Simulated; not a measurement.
**Y-Te(OH): computed trends**

13 gas-phase species were relaxed and their properties computed with B3LYP-D3(BJ)/def2-TZVP // B3LYP-D3(BJ)/def2-SVP. The level after // gave the geometry. B3LYP has the VWN-RPA correlation part, as in Gaussian.

Orbital energies are measured against the vacuum level. The ionisation energy is E(N − 1) − E(N) at the parent's geometry. In the def2 sets, heavy atoms carry core potentials.

A: `O[Te]` (3 atoms, charge 0, multiplicity 2)
B: `C[Te]O` (C–Te–O–H torsion 91°) (7 atoms, charge 0, multiplicity 1)
C: `CC[Te]O` (C–C–Te–O torsion 48°, C–Te–O–H torsion 90°) (10 atoms, charge 0, multiplicity 1)
D: `CC(C)[Te]O` (C–C–Te–O torsion -42°, C–Te–O–H torsion 94°) (13 atoms, charge 0, multiplicity 1)
E: `CCCC[Te]O` (16 atoms, charge 0, multiplicity 1)
F: `CC(C)(C)[Te]O` (C–C–Te–O torsion 58°, C–Te–O–H torsion 94°) (16 atoms, charge 0, multiplicity 1)
G: `C=C[Te]O` (C–C–Te–O torsion -3°, C–Te–O–H torsion -87°) (8 atoms, charge 0, multiplicity 1)
H: `O[Te]Cc1ccccc1` (17 atoms, charge 0, multiplicity 1)
I: `O[Te]c1ccccc1` (H–O–Te–C torsion 87°, O–Te–C–C torsion 9°) (14 atoms, charge 0, multiplicity 1)
J: `O[Te]C(F)(F)F` (H–O–Te–C torsion 85°) (7 atoms, charge 0, multiplicity 1)
K: `O[Te]CC(F)(F)F` (H–O–Te–C torsion -81°, O–Te–C–C torsion 80°) (10 atoms, charge 0, multiplicity 1)
L: `O[Te]C1CCCC1` (H–O–Te–C torsion -89°, O–Te–C–C torsion 46°) (17 atoms, charge 0, multiplicity 1)
M: `C=CCC[Te]O` (14 atoms, charge 0, multiplicity 1)

| species | HOMO (eV) | LUMO (eV) | HOMO–LUMO gap (eV) | vertical ionisation energy (Delta-SCF) (eV) | hole reorganisation energy (four-point) (eV) |
|---|---|---|---|---|---|
| A | – | – | – | – | – |
| B | -5.83 | -1.85 | 3.99 | 8.30 | 0.558 |
| C | -5.81 | -1.86 | 3.95 | 8.19 | 0.636 |
| D | -5.77 | -1.81 | 3.96 | 8.08 | 0.581 |
| E | -5.78 | -1.84 | 3.94 | 8.08 | 0.558 |
| F | -5.74 | -1.82 | 3.92 | 7.98 | 0.612 |
| G | -5.84 | -2.08 | 3.76 | 8.09 | 0.451 |
| H | -5.82 | -1.92 | 3.90 | 7.86 | 0.666 |
| I | -5.77 | -2.09 | 3.68 | 7.74 | 0.447 |
| J | -6.69 | -2.60 | 4.09 | 9.19 | 0.810 |
| K | -6.33 | -2.25 | 4.08 | 8.75 | 0.703 |
| L | -5.74 | -1.80 | 3.94 | 7.99 | 0.623 |
| M | -5.86 | -1.92 | 3.94 | 8.13 | 0.551 |

The HOMO runs from -6.69 eV (J) to -5.74 eV (L), a spread of 0.95 eV. The LUMO runs from -2.60 eV (J) to -1.80 eV (L), a spread of 0.80 eV. The HOMO–LUMO gap runs from 3.68 eV (I) to 4.09 eV (J), a spread of 0.41 eV. The vertical ionisation energy (Delta-SCF) runs from 7.74 eV (I) to 9.19 eV (J), a spread of 1.45 eV. The hole reorganisation energy (four-point) runs from 0.447 eV (I) to 0.810 eV (J), a spread of 0.363 eV. The vertical ionisation energy (Delta-SCF) plus ε(HOMO) averages 2.28 eV, a measure of how far orbital energies of this functional are from removal energies.

PBE-D3(BJ)/def2-TZVP // B3LYP-D3(BJ)/def2-SVP minus the first level at the same geometries, species by species (eV):

| species | HOMO–LUMO gap | vertical ionisation energy (Delta-SCF) |
|---|---|---|
| A | – | – |
| B | -1.52 | -0.18 |
| C | -1.51 | -0.18 |
| D | -1.51 | -0.18 |
| E | -1.51 | -0.20 |
| F | -1.51 | -0.17 |
| G | -1.46 | -0.15 |
| H | -1.50 | -0.22 |
| I | -1.43 | -0.18 |
| J | -1.55 | -0.27 |
| K | -1.53 | -0.22 |
| L | -1.50 | -0.18 |
| M | -1.51 | -0.26 |

The mean shift of the HOMO–LUMO gap is -1.50 eV. The mean shift of the vertical ionisation energy (Delta-SCF) is -0.20 eV. Orbital gaps move far more with the share of exact exchange than differences of total energies do.

Derived quantity: electronic energy of homolysis of the C–Te bond of Y–Te(OH) (relaxed doublet parts Y and TeOH, no counterpoise, zero-point or spin–orbit term), in kcal/mol. Level 1: B3LYP-D3(BJ)/def2-TZVP // B3LYP-D3(BJ)/def2-SVP. Level 2: CAM-B3LYP-D3(BJ)/def2-TZVP // B3LYP-D3(BJ)/def2-SVP. Level 3: PBE-D3(BJ)/def2-TZVP // B3LYP-D3(BJ)/def2-SVP.

| case | level 1 | level 2 | level 3 |
|---|---|---|---|
| benzyl | 45.2 | 44.2 | 48.1 |
| tert-butyl | 50.3 | 48.8 | 52.5 |
| cyclopentyl | 50.5 | 49.3 | 53.0 |
| trifluoromethyl | 51.9 | 51.5 | 55.0 |
| isopropyl | 52.3 | 51.0 | 55.0 |
| ethyl | 54.8 | 53.8 | 58.1 |
| n-butyl | 55.3 | 54.3 | 58.5 |
| but-3-enyl | 55.4 | 54.3 | 58.6 |
| 2,2,2-trifluoroethyl | 57.2 | 56.7 | 60.3 |
| methyl | 57.2 | 56.5 | 61.0 |
| vinyl | 66.1 | 65.1 | 69.4 |
| phenyl | 66.8 | 65.8 | 69.0 |

At level 1 the values run from 45.2 to 66.8 kcal/mol. Level 2 differs from level 1 by 1.0 kcal/mol on average, and the order of the cases changes.

Limits: lone species in the gas phase, one start for each with no search for lower structures at the DFT level, no frequency check at the DFT level, no zero-point, thermal or spin–orbit terms unless named.

Codes: unnamed code.
